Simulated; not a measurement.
Working through vertical and adiabatic energies of changing the electron count of AlH₃SSi, SMILES [AlH]1[SiH2][S]1

Program: the program's Python interface.

Typed at the interpreter:
```pycon
>>> import itertools
>>> import dft as az
>>> from ase.data import atomic_numbers, covalent_radii
>>> import numpy as np
>>> geometry = (
...     az.Crystal.molecule()
...     .atom("Al", (-1.2118, -0.6658, -0.3347))
...     .atom("Si", (0.7725, 0.2666, 0.412))
...     .atom("S", (-0.8488, 1.6168, -0.0197))
...     .atom("H", (-1.5823, -1.7807, -1.3619))
...     .atom("H", (1.8645, 0.3472, -0.5923))
...     .atom("H", (1.0481, 0.1518, 1.8505))
... )
>>> calc = (
...     geometry.calculation()
...     .basis(gaussian="def2-SVP")
...     .functional("pbe")
... )
>>> symbols = [site.symbol for site in geometry.cartesian_sites]
>>> start = np.array([site.position_ang for site in geometry.cartesian_sites], dtype=float)
>>> report = calc.relax(force_tolerance=0.01).run(threads=1).report
>>> end = np.array(report["positions_ang"])
>>> minimum = az.Crystal.molecule()
>>> for symbol, place in zip(symbols, end):
...     minimum = minimum.atom(symbol, place.tolist())
...
>>> ion = minimum.calculation()
>>> ion = ion.basis(gaussian="def2-SVP")
>>> ion = ion.functional("pbe")
>>> ion = ion.charge(1)
>>> ion = ion.spin("collinear", total=1)
>>> vertical = ion.run(threads=1).report
>>> settled = ion.relax(force_tolerance=0.01, max_steps=80).run(threads=1).report
>>> print(f"vertical ionisation energy   {vertical['free_energy_ev'] - report['free_energy_ev']:.3f} eV")
vertical ionisation energy   8.637 eV
>>> print(f"adiabatic, no zero point     {settled['free_energy_ev'] - report['free_energy_ev']:.3f} eV")
adiabatic, no zero point     8.120 eV
>>> print(f"relaxation energy of the ion {vertical['free_energy_ev'] - settled['free_energy_ev']:.3f} eV")
relaxation energy of the ion 0.517 eV
>>> ionised = np.array(settled["positions_ang"])
>>> # pairs closer than 1.2 times the sum of covalent radii, before or after
>>> radius = [covalent_radii[atomic_numbers[s]] for s in symbols]
>>> span = lambda where, i, j: np.linalg.norm(where[i] - where[j])
>>> bonded = [(i, j) for i, j in itertools.combinations(range(len(symbols)), 2) if min(span(end, i, j), span(ionised, i, j)) < 1.2 * (radius[i] + radius[j])]
>>> print("pair        before    after (A)")
pair        before    after (A)
>>> for i, j in bonded:
...     print(f"{symbols[i]}{i}-{symbols[j]}{j}".ljust(10), f"{span(end, i, j):8.4f} {span(ionised, i, j):8.4f}")
...
Al0-Si1      2.3380   2.5925
Al0-S2       2.1939   2.1709
Al0-H3       1.5880   1.5706
Si1-S2       2.2456   2.1656
Si1-H4       1.5062   1.4935
Si1-H5       1.5061   1.4935
```

The energies are electronic: no zero-point or thermal terms, and the basis set is short of its limit. The product may relax into another structure. Each relaxation finds its nearest minimum, which needn't be the lowest. Hardware and time: 48 s on 1 thread of Arm Neoverse V2, on a shared host, peak memory 0.23 GiB.
